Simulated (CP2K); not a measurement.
**SF4 (SMILES FS(F)(F)F) at GFN1-xTB**

Aim: the energy change on altering one bond length of SF4 at GFN1-xTB, from 2 runs. 

Program for the calculation: CP2K 2026.2.

## (1) The molecule

The species is SF4 (5 atoms), meant as a singlet with charge 0. As SMILES, `FS(F)(F)F`. Geometry: relaxed at PBE0-D4/def2-TZVP.

Bond lengths: F1–S2 1.553 Å, S2–F3 1.649 Å, S2–F4 1.649 Å, S2–F5 1.553 Å. Angles: F1–S2–F3 87.6°, F1–S2–F4 87.6°, F1–S2–F5 101.3°, F3–S2–F4 172.5°, F3–S2–F5 87.6°, F4–S2–F5 87.6°.

## (2) The energy at GFN1-xTB

molecule.xyz reads:

```xyz
5

F     -0.561200    -0.228000     1.172800
S      0.064000    -0.357400    -0.243000
F      1.536700    -0.462000     0.491400
F     -1.440100    -0.077300    -0.858200
F      0.400600     1.124600    -0.563100
```

mol.inp reads:

```
&GLOBAL
   PROJECT_NAME mol
   RUN_TYPE ENERGY
   PRINT_LEVEL MEDIUM
&END GLOBAL

&FORCE_EVAL
   METHOD QUICKSTEP
   &DFT
      # Quickstep
      &QS
         METHOD XTB
         EPS_DEFAULT 1.0E-10
         &XTB
            GFN_TYPE 1
            CHECK_ATOMIC_CHARGES F
         &END XTB
      &END QS
      &POISSON
         PERIODIC NONE
         POISSON_SOLVER ANALYTIC
      &END POISSON
      &SCF
         SCF_GUESS ATOMIC
         EPS_SCF 1.0E-06
         MAX_SCF 100
         ADDED_MOS 8
         &DIAGONALIZATION
            ALGORITHM STANDARD
         &END DIAGONALIZATION
         &MIXING
            METHOD BROYDEN_MIXING
            ALPHA 0.2
            NBUFFER 8
         &END MIXING
         &SMEAR ON
            METHOD FERMI_DIRAC
            ELECTRONIC_TEMPERATURE [K] 300
         &END SMEAR
      &END SCF
      &PRINT
         &MOMENTS
            PERIODIC F
            REFERENCE COM
            MAX_MOMENT 1
         &END MOMENTS
         &MO ON
            ENERGIES T
            OCCUPATION_NUMBERS T
            NDIGITS 6
            &EACH
               QS_SCF 0
            &END EACH
            ADD_LAST NUMERIC
         &END MO
         &HIRSHFELD OFF
         &END HIRSHFELD
      &END PRINT
   &END DFT
   &SUBSYS
      # vacuum box
      &CELL
         ABC 15 13.6 14
         PERIODIC NONE
      &END CELL
      &TOPOLOGY
         COORD_FILE_NAME molecule.xyz
         COORD_FILE_FORMAT XYZ
         &CENTER_COORDINATES
         &END CENTER_COORDINATES
      &END TOPOLOGY
   &END SUBSYS
&END FORCE_EVAL
```

Started as:

```console
$ OMP_NUM_THREADS=1 cp2k.psmp mol.inp > mol.out
```

What it wrote, shortened:

```text
CP2K| version string:                                       CP2K version 2026.2
[...]
 GLOBAL| Method name                                                        CP2K
[...]
 GLOBAL| Run type                                                         ENERGY
[...]
                             - Atoms:                                          5
[...]
                             - Spherical basis functions:                     25
[...]
 Number of electrons:                                                         34
[...]
     1 NoMix/Diag. 0.20E+00    0.0     2.01645522       -23.2172871401 -2.32E+01
[...]
    19 Broy./Diag. 0.20E+00    0.0     0.00000032       -24.1802909232 -1.25E-05
  *** SCF run converged in    19 steps ***
[...]
  Fermi energy:                                                -0.41406298422584
[...]
 TB_DIPOLE| Moment [Debye]          0.14526270      -0.81013570      -0.55076908
 TB_DIPOLE| Derivative [a.u.]       0.00000000       0.00000000       0.00000000
[...]
 ENERGY| Total FORCE_EVAL ( QS ) energy [hartree]            -24.180290923181015
[...]
```

Wall time 0.34 s (1 thread of Arm Neoverse V1, shared host).

## (3) The distorted shape, same level

molecule.xyz reads:

```xyz
5

F     -0.611700    -0.450345     1.220825
S      0.013500    -0.579745    -0.194975
F      1.486200    -0.684345     0.539425
F     -1.490600    -0.299645    -0.810175
F      0.400600     1.124600    -0.563100
```

molecule.inp reads:

```
&GLOBAL
   PROJECT molecule
   RUN_TYPE ENERGY
   PRINT_LEVEL MEDIUM
&END GLOBAL
&FORCE_EVAL
   METHOD Quickstep
   &DFT
      CHARGE 0
      MULTIPLICITY 1
      &QS
         METHOD XTB
         EPS_DEFAULT 1.0E-10
         &XTB
            GFN_TYPE 1
            CHECK_ATOMIC_CHARGES F
         &END XTB
      &END QS
      &POISSON
         PERIODIC NONE
         POISSON_SOLVER ANALYTIC
      &END POISSON
      &SCF
         SCF_GUESS ATOMIC
         EPS_SCF 1.0E-06
         MAX_SCF 100
         ADDED_MOS 8
         &DIAGONALIZATION
            ALGORITHM STANDARD
         &END DIAGONALIZATION
         &MIXING
            METHOD BROYDEN_MIXING
            ALPHA 0.2
            NBUFFER 8
         &END MIXING
         &SMEAR ON
            METHOD FERMI_DIRAC
            ELECTRONIC_TEMPERATURE [K] 300
         &END SMEAR
      &END SCF
      &PRINT
         &MOMENTS
            PERIODIC F
            REFERENCE COM
            MAX_MOMENT 1
         &END MOMENTS
         &MO ON
            ENERGIES T
            OCCUPATION_NUMBERS T
            NDIGITS 6
            &EACH
               QS_SCF 0
            &END EACH
            ADD_LAST NUMERIC
         &END MO
         &HIRSHFELD OFF
         &END HIRSHFELD
      &END PRINT
   &END DFT
   &SUBSYS
      &CELL
         ABC [angstrom] 15 13.8 14
         PERIODIC NONE
      &END CELL
      &TOPOLOGY
         COORD_FILE_NAME molecule.xyz
         COORD_FILE_FORMAT XYZ
         &CENTER_COORDINATES
         &END CENTER_COORDINATES
      &END TOPOLOGY
   &END SUBSYS
&END FORCE_EVAL
```

Started as:

```console
$ OMP_NUM_THREADS=1 cp2k.psmp -i molecule.inp -o molecule.out
```

What it wrote, shortened:

```text
CP2K| version string:                                       CP2K version 2026.2
[...]
 GLOBAL| Method name                                                        CP2K
[...]
 GLOBAL| Run type                                                         ENERGY
[...]
                             - Atoms:                                          5
[...]
                             - Spherical basis functions:                     25
[...]
 Number of electrons:                                                         34
[...]
     1 NoMix/Diag. 0.20E+00    0.0     2.07369517       -22.9942466406 -2.30E+01
[...]
    46 Broy./Diag. 0.20E+00    0.0     0.00000091       -24.1671406141  3.77E-06
  *** SCF run converged in    46 steps ***
[...]
  Fermi energy:                                                -0.44512052165095
[...]
 TB_DIPOLE| Moment [Debye]         -0.07846325      -1.47765428      -0.24725229
 TB_DIPOLE| Derivative [a.u.]       0.00000000       0.00000000       0.00000000
[...]
 ENERGY| Total FORCE_EVAL ( QS ) energy [hartree]            -24.167140614114221
[...]
```

Wall time 0.34 s (1 thread of Arm Neoverse V1, shared host).

## (4) Results

Level: GFN1-xTB.

| quantity | value |
| --- | --- |
| first shape: total energy | -24.18029 Eh |
| first shape: dipole moment (from atomic charges alone) | 0.99 D |
| first shape: HOMO energy | -14.92 eV |
| first shape: LUMO energy | -10.39 eV |
| first shape: HOMO–LUMO gap | 4.53 eV |
| first shape: dispersion energy | -2.56 kJ/mol |
| distorted shape: total energy | -24.16714 Eh |
| distorted shape: dipole moment (from atomic charges alone) | 1.50 D |
| distorted shape: HOMO energy | -15.26 eV |
| distorted shape: LUMO energy | -11.23 eV |
| distorted shape: HOMO–LUMO gap | 4.02 eV |
| distorted shape: dispersion energy | -2.55 kJ/mol |
| energy change with the S2–F5 bond stretched from 1.553 to 1.786 Å | 0.358 eV |

In words: With the S2–F5 bond stretched from 1.553 to 1.786 Å the energy rises by 0.36 eV (8.3 kcal/mol). The first shape isn't relaxed at this level, so the change isn't measured from a minimum. The dipole (first shape) comes from point charges on the atoms alone, without atomic dipoles, so it is partial. The dipole (distorted shape) comes from point charges on the atoms alone, without atomic dipoles, so it is partial.
